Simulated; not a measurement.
Input for the program: R-PBE0/def2-TZVPPD on CH2O (SMILES C=O) with ghost functions, monomers drawn apart or pushed together. Files ending in .json are basis or fitting sets from the Basis Set Exchange.

Input:
```yaml
crystal:
  periodic: [false, false, false]
  atoms:
    - {symbol: C, position_ang: [0.28661756, 0.05276318, 4.06264070]}
    - {symbol: O, position_ang: [-0.88037750, -0.07965218, 3.80912949]}
    - {symbol: H, position_ang: [1.04998808, 0.13521677, 3.26685921]}
    - {symbol: H, position_ang: [0.65212186, 0.09847437, 5.10497912]}
basis:
  gaussian:
    orbitals: def2-TZVPPD.json
    ghost_atoms:
      - {symbol: C, position_ang: [0.44855402, 0.04749817, -0.63770742]}
      - {symbol: C, position_ang: [-0.22974511, -0.02318858, 0.34725695]}
      - {symbol: H, position_ang: [1.04223418, 0.10927091, -1.51685729]}
      - {symbol: H, position_ang: [-0.81984812, -0.08466592, 1.23547585]}
hamiltonian:
  xc: {name: PBE0}
scf: {lower_state_search: off}
```

Program output:

```
WARN dft: RAYON_NUM_THREADS=1 ignored (pool sized by the plan → 1); use --threads N
Functional definition: PBE0
these checks for a lower state are left out or cut short: stability, starts, cluster_reference, orbital_swaps, neighbouring_geometries, increment
integrals: 0.08 GiB planned
892 factors; their error is unknown
mean field: 0.89 GiB planned
mean field evaluation 1: about -3110.7207 eV, gradient 4.0e1 eV
mean field evaluation 2: about -3104.9834 eV, gradient 6.9e1 eV
mean field evaluation 4: about -3113.5207 eV, gradient 2.0e0 eV
mean field evaluation 8: about -3113.5298 eV, gradient 4.6e-2 eV
mean field -3113.52982409 eV, -114.4201106089 hartree, gradient 1.8e-6 eV, S^2 0.000000; 0 other end points of the search recorded, 0 dependent functions left out
reference -3113.52985410 eV, -114.4201117117 hartree; 8, 8 occupied and 211, 211 virtual orbitals, 892 factors
Total energy: -3113.52985410 eV, -114.4201117117 hartree
Checks for a lower state left out: stability, starts, cluster_reference, orbital_swaps, neighbouring_geometries, increment
```

The calculation finished and met its thresholds.

Cost: around 2.3 core-seconds (rough).
